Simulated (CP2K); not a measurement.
# C2H3FOS (SMILES O=CC(F)S) at PM3, part 2 of 2

CP2K 2026.2.

## 3. The distorted shape

Contents of mol.inp:

```
&GLOBAL
    PROJECT_NAME mol
    RUN_TYPE ENERGY
    PRINT_LEVEL MEDIUM
&END GLOBAL

&FORCE_EVAL
    METHOD Quickstep
    &DFT
        &QS
            METHOD PM3
            EPS_DEFAULT 1.0E-10
            &SE
                &COULOMB
                    CUTOFF [angstrom] 50
                    RC_RANGE [angstrom] 0
                &END COULOMB
                &EXCHANGE
                    CUTOFF [angstrom] 50
                    RC_RANGE [angstrom] 0
                &END EXCHANGE
            &END SE
        &END QS
        &POISSON
            PERIODIC NONE
            POISSON_SOLVER ANALYTIC
        &END POISSON
        &SCF
            SCF_GUESS ATOMIC
            EPS_SCF 1.0E-07
            MAX_SCF 30
            &OT
                MINIMIZER DIIS
                PRECONDITIONER FULL_ALL
            &END OT
            &OUTER_SCF
                EPS_SCF 1.0E-07
                MAX_SCF 5
            &END OUTER_SCF
        &END SCF
        &PRINT
            &MOMENTS
                PERIODIC F
                REFERENCE COM
                MAX_MOMENT 1
            &END MOMENTS
            &MO_CUBES
                NLUMO 3
                NHOMO -1
                WRITE_CUBE F
            &END MO_CUBES
            &HIRSHFELD OFF
            &END HIRSHFELD
        &END PRINT
    &END DFT
    &SUBSYS
        &CELL
            ABC 11.1 11.4 10.6
            PERIODIC NONE
        &END CELL
        &COORD
            O      5.984288     7.411934     5.263107
            C      5.443715     6.190446     5.779775
            C      6.037075     4.823326     5.539355
            F      5.780745     3.988066     6.586575
            S      5.237645     4.202426     4.013425
            H      4.505165     6.142936     6.362725
            H      7.114075     4.836436     5.350575
            H      3.985925     4.337356     4.458395
        &END COORD
    &END SUBSYS
&END FORCE_EVAL
```

Command:

```
OMP_NUM_THREADS=1 cp2k.psmp -i mol.inp -o mol.out
```

Output:

```text
CP2K| version string:                                       CP2K version 2026.2
 CP2K| Input file name                                                   mol.inp

 GLOBAL| Basis set file name                                           BASIS_SET
 GLOBAL| Potential file name                                           POTENTIAL
 GLOBAL| Coordinate file name                                      __STD_INPUT__
 GLOBAL| Method name                                                        CP2K
 GLOBAL| Project name                                                        mol
 GLOBAL| Run type                                                         ENERGY
 GLOBAL| FFT library                                                       FFTW3
 GLOBAL| Diagonalization library                                       ScaLAPACK
 GLOBAL| Global print level                                               MEDIUM
 GLOBAL| Total number of message passing processes                             1
 GLOBAL| Number of threads for this process                                    1
 GLOBAL| CPU model name                                 Intel(R) Xeon(R) 6975P-C

 CELL| Volume [angstrom^3]:                                          1341.324000
 CELL| Vector a [angstrom]:      11.100     0.000     0.000   |a| =    11.100000
 CELL| Vector b [angstrom]:       0.000    11.400     0.000   |b| =    11.400000
 CELL| Vector c [angstrom]:       0.000     0.000    10.600   |c| =    10.600000
 CELL| Angle (b,c), alpha [degree]:                                    90.000000
 CELL| Angle (a,c), beta  [degree]:                                    90.000000
 CELL| Angle (a,b), gamma [degree]:                                    90.000000
 CELL| Numerically orthorhombic:                                             YES
 CELL| Periodicity                                                          NONE

 GENERATE|  Preliminary Number of Bonds generated:                             0
 GENERATE|  Achieved consistency in connectivity generation.

                                   2008 - 2015

 SEMIEMPIRICAL|                             Coulomb Integral cutoff/taper values
 SEMIEMPIRICAL| Cutoff [a.u.]                                             94.486
 SEMIEMPIRICAL| Taper  [a.u.]                                             94.486
 SEMIEMPIRICAL| Range  [a.u.]                                              0.000

 SEMIEMPIRICAL|                            Exchange Integral cutoff/taper values
 SEMIEMPIRICAL| Cutoff [a.u.]                                             94.486
 SEMIEMPIRICAL| Taper  [a.u.]                                             94.486
 SEMIEMPIRICAL| Range  [a.u.]                                              0.000

 ATOMIC KIND INFORMATION

  1. Atomic kind: O                                     Number of atoms:       1

     Orbital Basis Set                                             Oxygen_STO-6G

       Number of orbital shell sets:                                           2
       Number of orbital shells:                                               2
       Number of primitive Cartesian functions:                               12
       Number of Cartesian basis functions:                                    4
       Number of spherical basis functions:                                    4
       Norm type:                                                              2

     AE Potential information for                                         Oxygen
       Gaussian exponent of the core charge distribution:               3.753049
       Electronic configuration (s p d ...):                       2   4   0   0

  2. Atomic kind: C                                     Number of atoms:       2

     Orbital Basis Set                                             Carbon_STO-6G

       Number of orbital shell sets:                                           2
       Number of orbital shells:                                               2
       Number of primitive Cartesian functions:                               12
       Number of Cartesian basis functions:                                    4
       Number of spherical basis functions:                                    4
       Norm type:                                                              2

     AE Potential information for                                         Carbon
       Gaussian exponent of the core charge distribution:               3.373250
       Electronic configuration (s p d ...):                       2   2   0   0

  3. Atomic kind: F                                     Number of atoms:       1

     Orbital Basis Set                                           Fluorine_STO-6G

       Number of orbital shell sets:                                           2
       Number of orbital shells:                                               2
       Number of primitive Cartesian functions:                               12
       Number of Cartesian basis functions:                                    4
       Number of spherical basis functions:                                    4
       Norm type:                                                              2

     AE Potential information for                                       Fluorine
       Gaussian exponent of the core charge distribution:               3.858025
       Electronic configuration (s p d ...):                       2   5   0   0

  4. Atomic kind: S                                     Number of atoms:       1

     Orbital Basis Set                                             Sulfur_STO-6G

       Number of orbital shell sets:                                           2
       Number of orbital shells:                                               2
       Number of primitive Cartesian functions:                               12
       Number of Cartesian basis functions:                                    4
       Number of spherical basis functions:                                    4
       Norm type:                                                              2

     AE Potential information for                                         Sulfur
       Gaussian exponent of the core charge distribution:               1.922338
       Electronic configuration (s p d ...):                       2   4   0   0

  5. Atomic kind: H                                     Number of atoms:       3

     Orbital Basis Set                                           Hydrogen_STO-6G

       Number of orbital shell sets:                                           1
       Number of orbital shells:                                               1
       Number of primitive Cartesian functions:                                6
       Number of Cartesian basis functions:                                    1
       Number of spherical basis functions:                                    1
       Norm type:                                                              2

     AE Potential information for                                       Hydrogen
       Gaussian exponent of the core charge distribution:              12.500000
       Electronic configuration (s p d ...):                       1   0   0   0

 MOLECULE KIND INFORMATION

 All atoms are their own molecule, skipping detailed information

 TOTAL NUMBERS AND MAXIMUM NUMBERS

  Total number of            - Atomic kinds:                                   5
                             - Atoms:                                          8
                             - Shell sets:                                    13
                             - Shells:                                        13
                             - Primitive Cartesian functions:                 78
                             - Cartesian basis functions:                     23
                             - Spherical basis functions:                     23

  Maximum angular momentum of the orbital basis functions:                     1

 MODULE QUICKSTEP: ATOMIC COORDINATES IN ANGSTROM

   Atom Kind Element         X             Y             Z       Z(eff)     Mass
      1    1 O     8      5.984288      7.411934      5.263107   6.0000  15.9994
      2    2 C     6      5.443715      6.190446      5.779775   4.0000  12.0107
      3    2 C     6      6.037075      4.823326      5.539355   4.0000  12.0107
[... 4 lines of this table left out ...]
      8    5 H     1      3.985925      4.337356      4.458395   1.0000   1.0079

 SCF PARAMETERS         Density guess:                                    ATOMIC
                        --------------------------------------------------------
                        max_scf:                                              30
                        max_scf_history:                                       0
                        max_diis:                                              4
                        --------------------------------------------------------
                        eps_scf:                                        1.00E-07
                        eps_scf_history:                                0.00E+00
                        eps_diis:                                       0.00E+00
                        eps_eigval:                                     1.00E-05
                        --------------------------------------------------------
                        level_shift [a.u.]:                             0.000000
                        --------------------------------------------------------
                        Outer loop SCF in use
                        No variables optimised in outer loop
                        eps_scf                                         1.00E-07
                        max_scf                                                5
                        No outer loop optimization
                        step_size                                       5.00E-01

 PW_GRID| Information for grid number                                          1
 PW_GRID| Cutoff [a.u.]                                                      1.0
 PW_GRID| spherical cutoff:                                                   NO
 PW_GRID|   Bounds   1             -4       4                Points:           9
 PW_GRID|   Bounds   2             -4       4                Points:           9
 PW_GRID|   Bounds   3             -4       4                Points:           9
 PW_GRID| Volume element (a.u.^3)   12.42         Volume (a.u.^3)      9051.7031
 PW_GRID| Grid span                                                    FULLSPACE

 POISSON| Solver                                                        ANALYTIC
 POISSON| Periodicity                                                       NONE

 Extrapolation method: initial_guess

 Number of electrons:                                                         30
 Number of occupied orbitals:                                                 15
 Number of molecular orbitals:                                                15

 Number of orbital functions:                                                 23
 Number of independent orbital functions:                                     23

 SCF WAVEFUNCTION OPTIMIZATION

  ----------------------------------- OT ---------------------------------------
  Minimizer      : DIIS                : direct inversion
                                         in the iterative subspace
                                         using   7 DIIS vectors
                                         safer DIIS on
  Preconditioner : FULL_ALL            : diagonalization, state selective
  Precond_solver : DEFAULT
  stepsize       :    0.15000000                  energy_gap     :    0.08000000
  eps_taylor     :   0.10000E-15                  max_taylor     :             4
  ----------------------------------- OT ---------------------------------------

  Step     Update method      Time    Convergence         Total energy    Change
  ------------------------------------------------------------------------------
     1 OT DIIS     0.15E+00    0.0     0.34188370       -39.8431640390 -3.98E+01
     2 OT DIIS     0.15E+00    0.0     0.28037644       -41.9965206377 -2.15E+00
     3 OT DIIS     0.15E+00    0.0     0.17412822       -43.1589256699 -1.16E+00
[... 26 lines of this table left out ...]
    30 OT DIIS     0.15E+00    0.0     0.00057088       -44.1334249399 -1.52E-05

  Leaving inner SCF loop after reaching    30 steps.

  Core-core repulsion energy [eV]:                           2061.42249282745524
  Core Hamiltonian energy [eV]:                             -1953.58633079103583
  Two-electron integral energy [eV]:                        -2617.53545796119533
  Electronic energy [eV]:                                   -3262.35405977163327

  Total energy [eV]:                                        -1200.93156694417803

  Atomic reference energy [eV]:                              1199.87321015020370
  Heat of formation [kcal/mol]:                               -24.40628940436576

  outer SCF iter =    1 RMS gradient =   0.57E-03 energy =        -44.1334249399

  ----------------------------------- OT ---------------------------------------
  Minimizer      : DIIS                : direct inversion
                                         in the iterative subspace
                                         using   7 DIIS vectors
                                         safer DIIS on
  Preconditioner : FULL_ALL            : diagonalization, state selective
  Precond_solver : DEFAULT
  stepsize       :    0.15000000                  energy_gap     :    0.08000000
  eps_taylor     :   0.10000E-15                  max_taylor     :             4
  ----------------------------------- OT ---------------------------------------

  Step     Update method      Time    Convergence         Total energy    Change
  ------------------------------------------------------------------------------
     1 OT DIIS     0.15E+00    0.0     0.00060972       -44.1334331792 -8.24E-06
     2 OT DIIS     0.15E+00    0.0     0.00038441       -44.1334487941 -1.56E-05
     3 OT DIIS     0.15E+00    0.0     0.00011092       -44.1334596162 -1.08E-05
[... 7 lines of this table left out ...]
    11 OT DIIS     0.15E+00    0.0     0.00000004       -44.1334614202 -1.50E-12

  *** SCF run converged in    11 steps ***

  Core-core repulsion energy [eV]:                           2061.42249282745524
  Core Hamiltonian energy [eV]:                             -1953.71786656275958
  Two-electron integral energy [eV]:                        -2617.27437177723550
  Electronic energy [eV]:                                   -3262.35505245137756

  Total energy [eV]:                                        -1200.93255962392209

  Atomic reference energy [eV]:                              1199.87321015020370
  Heat of formation [kcal/mol]:                               -24.42918114489725

  outer SCF iter =    2 RMS gradient =   0.39E-07 energy =        -44.1334614202
  outer SCF loop converged in   2 iterations or   41 steps

 POPULATION ANALYSIS

  # Atom   Element   Kind        Atomic population                    Net charge
       1      O         1                 6.305204                     -0.305204
       2      C         2                 3.795302                      0.204698
       3      C         2                 4.048409                     -0.048409
[... 4 lines of this table left out ...]
       8      H         5                 0.993158                      0.006842
 # Total charge                          30.000000                     -0.000000

 SE_DIPOLE| Dipole type                                             non-periodic
 SE_DIPOLE| Moment [a.u.]           0.56969368       0.48227075      -0.45265895
 SE_DIPOLE| Moment [Debye]          1.44801677       1.22580985      -1.15054418
 SE_DIPOLE| Derivative [a.u.]       0.00000000       0.00000000       0.00000000

 *** WARNING in qs_scf_post_se.F:140 :: Printing of MO cube files not ***
 *** implemented for Semi-Empirical method.                           ***

 ENERGY| Total FORCE_EVAL ( QS ) energy [hartree]            -44.133461420212555

 MEMORY| Estimated peak process memory [MiB]                                 188

 -------------------------------------------------------------------------------
 ----                             MULTIGRID INFO                            ----
 -------------------------------------------------------------------------------
 total grid count     :          2970              cutoff [a.u.]            1.00

 -------------------------------------------------------------------------------
 -                                                                             -
 -                                T I M I N G                                  -
 -                                                                             -
 -------------------------------------------------------------------------------
 SUBROUTINE                       CALLS  ASD         SELF TIME        TOTAL TIME
                                MAXIMUM       AVERAGE  MAXIMUM  AVERAGE  MAXIMUM
 CP2K                                 1  1.0    0.004    0.004    0.333    0.333
 qs_energies                          1  2.0    0.000    0.000    0.323    0.323
 scf_env_do_scf                       1  3.0    0.000    0.000    0.320    0.320
 scf_env_do_scf_inner_loop           41  4.0    0.003    0.003    0.309    0.309
 qs_scf_new_mos                      41  5.0    0.000    0.000    0.277    0.277
 qs_scf_loop_do_ot                   41  6.0    0.000    0.000    0.277    0.277
 ot_scf_mini                         41  7.0    0.000    0.000    0.264    0.264
 dbcsr_multiply_generic             880 10.2    0.014    0.014    0.237    0.237
 ot_mini                             41  8.0    0.000    0.000    0.174    0.174
 qs_ot_get_derivative                41  9.0    0.000    0.000    0.138    0.138
 make_m2s                          1760 11.2    0.008    0.008    0.115    0.115
 qs_ot_get_derivative_diag           29 10.0    0.000    0.000    0.080    0.080
 make_images                       1760 12.2    0.015    0.015    0.071    0.071
 qs_ot_get_p                         43  7.9    0.000    0.000    0.068    0.068
 multiply_cannon                    880 11.2    0.031    0.031    0.057    0.057
 -------------------------------------------------------------------------------

 -------------------------------------------------------------------------------
```

Run time: 1.2 s. Hardware: 1 thread of Intel Xeon 6975P-C (Granite Rapids), shared host; peak memory 0.18 GiB.

## 4. What came out

This closing draws on all 2 parts.

Level: PM3.

```
                                                         quantity           value
                                        first shape: total energy    -44.19735 Eh
                                       first shape: dipole moment          1.55 D
                                   first shape: heat of formation  -64.5 kcal/mol
                                    distorted shape: total energy    -44.13346 Eh
                                   distorted shape: dipole moment          2.22 D
                               distorted shape: heat of formation  -24.4 kcal/mol
energy change with the O1–C2 bond stretched from 1.193 to 1.432 Å        1.739 eV
```

What this shows: With the O1–C2 bond stretched from 1.193 to 1.432 Å the energy rises by 1.74 eV (168 kJ/mol). The first shape isn't relaxed at this level, so the change isn't measured from a minimum.
